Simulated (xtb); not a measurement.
xtb input:

```bash
xtb mol.xyz --gfn 2 --sp --chrg -1 --uhf 1
```
mol.xyz:
```
3

O      1.13995611    -0.25449883     0.02054648
O      0.00546174     0.47936869     0.02574851
O     -1.14541786    -0.22486987    -0.04629499
```

What final total energy does it print?

-12.20087 Eh (GFN2-xTB).
